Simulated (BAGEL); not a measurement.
# triplet C2H4NOS− at 4 levels

We compute a comparison of 4 runs (UHF/3-21G, ROHF/6-31G*, ROHF/cc-pVDZ, UHF/cc-pVDZ) of triplet C2H4NOS−. 

The calculation is run with BAGEL 1.2.2.

## 1. The molecule

The species is C2H4NOS− (9 atoms), meant as a triplet with charge -1. SMILES of the parent species: `NC(=O)C[S-]`. The coordinates come from a GFN2-xTB relaxation. This is one conformer, not always the lowest. That shape belongs to the parent species and isn't relaxed for this state.

Bond lengths: N1–C2 1.334 Å, C2–O3 1.227 Å, C2–C4 1.520 Å, C4–S5 1.811 Å, N1–H6 1.005 Å, N1–H7 1.050 Å, C4–H8 1.096 Å, C4–H9 1.097 Å. Some angles: N1–C2–O3 125.0°, N1–C2–C4 111.9°, O3–C2–C4 123.2°, C2–C4–S5 112.9°, C2–N1–H6 122.7°, C2–N1–H7 110.9°, C2–C4–H8 108.6°, C2–C4–H9 108.5°, S5–C4–H8 109.6°, S5–C4–H9 109.6°.

## 2. A single-point energy at UHF/3-21G (density fitting with qzvpp-jkfit) (run 1)

File job.json:

```json
{ "bagel" : [

{
  "title" : "molecule",
  "basis" : "3-21g",
  "df_basis" : "qzvpp-jkfit",
  "angstrom" : true,
  "geometry" : [
    { "atom" : "N", "xyz" : [   -0.161310,    1.030180,    0.803290 ] },
    { "atom" : "C", "xyz" : [    0.404580,   -0.158760,    0.588690 ] },
    { "atom" : "O", "xyz" : [    1.156080,   -0.731520,    1.371570 ] },
    { "atom" : "C", "xyz" : [    0.007360,   -0.740240,   -0.757880 ] },
    { "atom" : "S", "xyz" : [   -1.098920,    0.345630,   -1.695050 ] },
    { "atom" : "H", "xyz" : [    0.006810,    1.570090,    1.634110 ] },
    { "atom" : "H", "xyz" : [   -0.752250,    1.317510,   -0.016080 ] },
    { "atom" : "H", "xyz" : [   -0.481330,   -1.707290,   -0.590260 ] },
    { "atom" : "H", "xyz" : [    0.918970,   -0.925610,   -1.338390 ] }
  ]
},
{ "title" : "uhf", "charge" : -1, "nopen" : 2 },
{ "title" : "print", "file" : "orbitals.molden", "orbitals" : true }

]}
```

Launch:

```bash
BAGEL_NUM_THREADS=1 BAGEL job.json > job.out
```

Log:

```text
* using 1 threads per process

  ===============================================================
  ===============================================================

  *** Geometry ***

  { "atom" : "N", "xyz" : [     -0.304832,      1.946758,      1.517998 ] },
  { "atom" : "C", "xyz" : [      0.764545,     -0.300013,      1.112463 ] },
  { "atom" : "O", "xyz" : [      2.184675,     -1.382372,      2.591892 ] },
  { "atom" : "C", "xyz" : [      0.013908,     -1.398851,     -1.432186 ] },
  { "atom" : "S", "xyz" : [     -2.076658,      0.653146,     -3.203180 ] },
  { "atom" : "H", "xyz" : [      0.012869,      2.967040,      3.088020 ] },
  { "atom" : "H", "xyz" : [     -1.421546,      2.489733,     -0.030387 ] },
  { "atom" : "H", "xyz" : [     -0.909582,     -3.226311,     -1.115430 ] },
  { "atom" : "H", "xyz" : [      1.736602,     -1.749149,     -2.529191 ] },

  Number of auxiliary basis functions:      504

  Since a DF basis is specified, we compute 2- and 3-index integrals:
    o Being stored without compression. Storage requirement is 0.013 GB

  Number of basis functions:       57
  Number of electrons      :       47

    * METHOD: MOLECULE                             0.21

  *** Open-shell HF ***

  === Nuclear Repulsion ===
   212.5148690745

      * DIIS with orbital gradients will be used.

  === UHF iteration (3-21g) ===
      0       -601.37689752          0.05186368           0.12
      1       -601.50831380          0.03308271           0.11
      2       -601.56364778          0.02319153           0.11
      3       -601.60150389          0.00256638           0.11
      4       -601.60349796          0.00116562           0.11
      5       -601.60438806          0.00055186           0.11
      6       -601.60469085          0.00021927           0.11
      7       -601.60475258          0.00009813           0.11
      8       -601.60476267          0.00005331           0.11
      9       -601.60476608          0.00003747           0.11
     10       -601.60476742          0.00001749           0.11
     11       -601.60476772          0.00000728           0.12
     12       -601.60476776          0.00000410           0.11
     13       -601.60476777          0.00000150           0.11
     14       -601.60476777          0.00000108           0.12
     15       -601.60476777          0.00000095           0.11
[... 22 lines of this table left out ...]
     38       -601.60476774          0.00000003           0.11
     39       -601.60476774          0.00000003           0.11
     40       -601.60476774          0.00000003           0.11
     41       -601.60476774          0.00000003           0.11
     42       -601.60476774          0.00000002           0.11
     43       -601.60476774          0.00000002           0.11
     44       -601.60476774          0.00000002           0.11
     45       -601.60476774          0.00000001           0.11
    * SCF iteration converged.

    * S^2 (UHF) is 2.0189

    * Permanent dipole moment:
           (    1.222909,    -0.846266,     1.430926) a.u.

    * METHOD: UHF                                  5.38

    * METHOD: PRINT                                0.01

  ===============================================================
```

Run time: 6 s. Hardware: 1 thread of Arm Neoverse V2, shared host.

## 3. A single-point energy at ROHF/6-31G(d) (density fitting with qzvpp-jkfit, spherical functions) (run 2)

File job.json:

```json
{ "bagel" : [

{
  "title" : "molecule",
  "basis" : "6-31gs.json",
  "df_basis" : "qzvpp-jkfit",
  "angstrom" : true,
  "geometry" : [
    { "atom" : "N", "xyz" : [      -0.161310,       1.030180,       0.803290 ] },
    { "atom" : "C", "xyz" : [       0.404580,      -0.158760,       0.588690 ] },
    { "atom" : "O", "xyz" : [       1.156080,      -0.731520,       1.371570 ] },
    { "atom" : "C", "xyz" : [       0.007360,      -0.740240,      -0.757880 ] },
    { "atom" : "S", "xyz" : [      -1.098920,       0.345630,      -1.695050 ] },
    { "atom" : "H", "xyz" : [       0.006810,       1.570090,       1.634110 ] },
    { "atom" : "H", "xyz" : [      -0.752250,       1.317510,      -0.016080 ] },
    { "atom" : "H", "xyz" : [      -0.481330,      -1.707290,      -0.590260 ] },
    { "atom" : "H", "xyz" : [       0.918970,      -0.925610,      -1.338390 ] }
  ]
},

{ "title" : "rohf", "charge" : -1, "nopen" : 2 },

{ "title" : "print", "file" : "orbitals.molden", "orbitals" : true }

]}
```

The basis set 6-31G* is read from a file made from the Basis Set Exchange's data (not shown).

Launch:

```bash
BAGEL_NUM_THREADS=1 BAGEL job.json > job.out
```

Log:

```text
* using 1 threads per process

  ===============================================================
  ===============================================================

  *** Geometry ***

  { "atom" : "N", "xyz" : [     -0.304832,      1.946758,      1.517998 ] },
  { "atom" : "C", "xyz" : [      0.764545,     -0.300013,      1.112463 ] },
  { "atom" : "O", "xyz" : [      2.184675,     -1.382372,      2.591892 ] },
  { "atom" : "C", "xyz" : [      0.013908,     -1.398851,     -1.432186 ] },
  { "atom" : "S", "xyz" : [     -2.076658,      0.653146,     -3.203180 ] },
  { "atom" : "H", "xyz" : [      0.012869,      2.967040,      3.088020 ] },
  { "atom" : "H", "xyz" : [     -1.421546,      2.489733,     -0.030387 ] },
  { "atom" : "H", "xyz" : [     -0.909582,     -3.226311,     -1.115430 ] },
  { "atom" : "H", "xyz" : [      1.736602,     -1.749149,     -2.529191 ] },

  Number of auxiliary basis functions:      504

  Since a DF basis is specified, we compute 2- and 3-index integrals:
    o Being stored without compression. Storage requirement is 0.027 GB

  Number of basis functions:       82
  Number of electrons      :       47

    * METHOD: MOLECULE                             0.28

  *** Open-shell HF ***

  === Nuclear Repulsion ===
   212.5148690745

      * DIIS with orbital gradients will be used.

  === ROHF iteration (6-31gs.json) ===
      0       -604.35011985          0.04473067           0.18
      1       -604.39476035          0.04133509           0.18
      2       -604.47959108          0.03584762           0.18
      3       -604.68562692          0.00374448           0.18
      4       -604.69136924          0.00261666           0.18
      5       -604.69538656          0.00179318           0.18
      6       -604.69925159          0.00113439           0.18
      7       -604.70140019          0.00028156           0.18
      8       -604.70166638          0.00027062           0.18
      9       -604.70167222          0.00011596           0.18
     10       -604.70171734          0.00007892           0.18
     11       -604.70170342          0.00001308           0.18
     12       -604.70170793          0.00000351           0.18
     13       -604.70170846          0.00000172           0.18
     14       -604.70170825          0.00000134           0.18
     15       -604.70170827          0.00000118           0.18
     16       -604.70170827          0.00000115           0.18
     17       -604.70170826          0.00000115           0.18
     18       -604.70170826          0.00000115           0.18
     19       -604.70170826          0.00000115           0.18
     20       -604.70170824          0.00000113           0.18
     21       -604.70170824          0.00000112           0.18
     22       -604.70170822          0.00000107           0.18
     23       -604.70170815          0.00000090           0.18
     24       -604.70170813          0.00000078           0.18
     25       -604.70170809          0.00000054           0.18
     26       -604.70170807          0.00000038           0.18
     27       -604.70170806          0.00000024           0.18
     28       -604.70170805          0.00000012           0.18
     29       -604.70170806          0.00000006           0.18
     30       -604.70170806          0.00000004           0.18
     31       -604.70170807          0.00000001           0.18
     32       -604.70170807          0.00000001           0.18
    * SCF iteration converged.

    * S^2 (ROHF) is 2.0000

    * Permanent dipole moment:
           (    1.329163,    -0.944050,     1.517964) a.u.

    * METHOD: ROHF                                 6.07

    * METHOD: PRINT                                0.01

  ===============================================================
```

Wall time 6.6 s (1 thread of Arm Neoverse V2, shared host).

Run 3 isn't shown in full; the table further down has it.

## 4. The energy at UHF/cc-pVDZ (density fitting with qzvpp-jkfit) (run 4)

File calc.json:

```json
{ "bagel": [

{
  "title": "molecule",
  "basis": "cc-pvdz.json",
  "df_basis": "qzvpp-jkfit",
  "angstrom": true,
  "geometry": [
    { "atom": "N", "xyz": [      -0.161310,       1.030180,       0.803290 ] },
    { "atom": "C", "xyz": [       0.404580,      -0.158760,       0.588690 ] },
    { "atom": "O", "xyz": [       1.156080,      -0.731520,       1.371570 ] },
    { "atom": "C", "xyz": [       0.007360,      -0.740240,      -0.757880 ] },
    { "atom": "S", "xyz": [      -1.098920,       0.345630,      -1.695050 ] },
    { "atom": "H", "xyz": [       0.006810,       1.570090,       1.634110 ] },
    { "atom": "H", "xyz": [      -0.752250,       1.317510,      -0.016080 ] },
    { "atom": "H", "xyz": [      -0.481330,      -1.707290,      -0.590260 ] },
    { "atom": "H", "xyz": [       0.918970,      -0.925610,      -1.338390 ] }
  ]
},

{
  "title": "uhf",
  "charge": -1,
  "nopen": 2
},

{
  "title": "print",
  "file": "orbitals.molden",
  "orbitals": true
}

]}
```

The basis set cc-pVDZ is read from a file made from the Basis Set Exchange's data (not shown).

Launch:

```bash
BAGEL_NUM_THREADS=1 BAGEL calc.json > calc.out
```

Log:

```text
* using 1 threads per process

  ===============================================================
  ===============================================================

  *** Geometry ***

  { "atom" : "N", "xyz" : [     -0.304832,      1.946758,      1.517998 ] },
  { "atom" : "C", "xyz" : [      0.764545,     -0.300013,      1.112463 ] },
  { "atom" : "O", "xyz" : [      2.184675,     -1.382372,      2.591892 ] },
  { "atom" : "C", "xyz" : [      0.013908,     -1.398851,     -1.432186 ] },
  { "atom" : "S", "xyz" : [     -2.076658,      0.653146,     -3.203180 ] },
  { "atom" : "H", "xyz" : [      0.012869,      2.967040,      3.088020 ] },
  { "atom" : "H", "xyz" : [     -1.421546,      2.489733,     -0.030387 ] },
  { "atom" : "H", "xyz" : [     -0.909582,     -3.226311,     -1.115430 ] },
  { "atom" : "H", "xyz" : [      1.736602,     -1.749149,     -2.529191 ] },

  Number of auxiliary basis functions:      504

  Since a DF basis is specified, we compute 2- and 3-index integrals:
    o Being stored without compression. Storage requirement is 0.036 GB

  Number of basis functions:       94
  Number of electrons      :       47

    * METHOD: MOLECULE                             0.29

  *** Open-shell HF ***

  === Nuclear Repulsion ===
   212.5148690745

      * DIIS with orbital gradients will be used.

  === UHF iteration (cc-pvdz.json) ===
      0       -604.35714552          0.03613317           0.21
      1       -604.40587686          0.03605367           0.21
      2       -604.51641947          0.02930858           0.22
      3       -604.73891322          0.00336525           0.21
      4       -604.74657545          0.00223158           0.21
      5       -604.75021092          0.00150893           0.21
      6       -604.75379157          0.00082762           0.21
      7       -604.75549187          0.00029118           0.21
      8       -604.75554303          0.00027003           0.21
      9       -604.75563956          0.00010454           0.21
     10       -604.75565036          0.00007915           0.21
     11       -604.75565909          0.00001805           0.21
     12       -604.75566037          0.00000756           0.21
     13       -604.75566060          0.00000344           0.21
     14       -604.75566063          0.00000256           0.21
     15       -604.75566065          0.00000150           0.21
     16       -604.75566066          0.00000119           0.21
     17       -604.75566067          0.00000112           0.21
     18       -604.75566067          0.00000111           0.21
     19       -604.75566067          0.00000112           0.21
     20       -604.75566067          0.00000111           0.21
     21       -604.75566066          0.00000110           0.21
     22       -604.75566064          0.00000106           0.21
     23       -604.75566061          0.00000099           0.21
     24       -604.75566056          0.00000091           0.21
     25       -604.75566045          0.00000056           0.21
     26       -604.75566042          0.00000029           0.21
     27       -604.75566042          0.00000017           0.21
     28       -604.75566042          0.00000007           0.21
     29       -604.75566042          0.00000004           0.22
     30       -604.75566042          0.00000003           0.21
     31       -604.75566042          0.00000002           0.21
     32       -604.75566042          0.00000001           0.21
    * SCF iteration converged.

    * S^2 (UHF) is 2.0251

    * Permanent dipole moment:
           (    1.324119,    -0.987737,     1.454659) a.u.

    * METHOD: UHF                                  7.21

    * METHOD: PRINT                                0.01

  ===============================================================
```

It took 7.8 s on 1 thread of Arm Neoverse V2, shared host.

## 5. All runs side by side

```csv
run,level,energy (Eh),⟨S²⟩,wall time
1,UHF/3-21G (density fitting with qzvpp-jkfit),-601.604768,2.019,6 s
2,"ROHF/6-31G* (density fitting with qzvpp-jkfit, spherical functions)",-604.701708,2.000,6.6 s
3,ROHF/cc-pVDZ (density fitting with qzvpp-jkfit),-604.746138,2.000,10 s
4,UHF/cc-pVDZ (density fitting with qzvpp-jkfit),-604.755660,2.025,7.8 s
```

## 6. Outcome

```
           quantity          value
run 4: total energy  -604.75566 Eh
        run 4: ⟨S²⟩          2.025
```

What this shows: All runs together took 31 s, the longest 10 s.
